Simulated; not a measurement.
# [NH2···H···Cl], doublet along the distance N1-H4

Starting geometry:

| atom | x (Å) | y (Å) | z (Å) |
| --- | --- | --- | --- |
| N | -1.8123 | -0.0109 | -0.0169 |
| H | -2.1096 | 0.9570 | -0.0169 |
| H | -2.1096 | -0.4132 | 0.8634 |
| H | -0.7998 | -0.0109 | -0.0169 |
| Cl | 0.8587 | -0.0109 | -0.0169 |

From there H4 is moved from one fragment to the other while all else, the fragments' distance too, stays fixed; atoms are numbered as listed. Energies are in eV, counted from the starting geometry at the same level.

Basis cc-pVDZ. Only valence electrons are correlated (noble-gas cores frozen). R marks a restricted (for open shells ROHF) determinant, U an unrestricted one.

Coupled cluster chose its determinant by trial CCSD, here up to 0.08 eV above the lowest Hartree–Fock solution of its kind, and MP2 stands on that determinant too.

Full CI isn't at hand for all of this; UCCSDT(Q) serves as the reference, and is uncertain by about the last step of the cluster series. The frozen core follows each run's orbitals, which can shift R against U totals by a few meV.

| distance N1-H4 (Å) | UCCSDT(Q) | error RMP2 | error UCCSD | error UCCSD(T) | error BCCD(T) | error UCCSDT | error RCCSDT(Q) |
| --- | --- | --- | --- | --- | --- | --- | --- |
| 0.942 | 0.186 | -0.025 | -0.020 | -0.003 | -0.003 | -0.002 | 0.000 |
| 1.012 | 0.000 | 0.000 | 0.000 | 0.000 | 0.000 | 0.000 | 0.000 |
| 1.057 | -0.024 | 0.009 | 0.013 | 0.002 | 0.002 | 0.001 | 0.000 |
| 1.101 | -0.014 | -0.092 | 0.025 | 0.003 | 0.003* | 0.003 | -0.001* |
| 1.145 | 0.007 | 0.240 | 0.034 | 0.005 | 0.004 | 0.003 | 0.000 |
| 1.189 | 0.024 | 0.164 | 0.033 | 0.008 | 0.004 | 0.003 | 0.000 |
| 1.233 | 0.034 | 0.105 | 0.025 | 0.006 | 0.003 | 0.002 | 0.000 |
| 1.277 | 0.041 | 0.062 | 0.014 | 0.004 | 0.002 | 0.000 | 0.000 |
| 1.321 | 0.054 | 0.034 | 0.003 | 0.001 | 0.000 | -0.001 | 0.000 |

An asterisk marks runs whose energy the program itself flagged as in doubt.

Errors are those of relative energies. In total energy the starting point itself misses UCCSDT(Q) by: RMP2 1.088, UCCSD 0.219, UCCSD(T) 0.035, BCCD(T) 0.034, UCCSDT 0.017, RCCSDT(Q) 0.001 eV.

Spread of the error over the points with a reference, to 1.321 Å (largest less smallest): RCCSDT(Q) 0.001, UCCSDT 0.005, BCCD(T) 0.008, UCCSD(T) 0.011, UCCSD 0.054, RMP2 0.333 eV.

Run times: 171 timed runs behind this (inputs of 5 atoms) took 0.24 to 35 s of wall time each (median 2.1 s), on one thread of AMD EPYC 9R45. Of these: BCCD(T)/cc-pVDZ (9 runs), 1.7 to 4.7 s each; CCSD(T)/cc-pVDZ (18 runs), 1.7 to 6.5 s each; CCSDT(Q)/cc-pVDZ (18 runs), 23 to 35 s each. Launch command: `dft run in.yaml --threads 1 --pin off --events-out ev --progress --plain --max-ram 2393MiB`. This isn't a like-for-like benchmark. The hosts were shared, and the program was a development build.
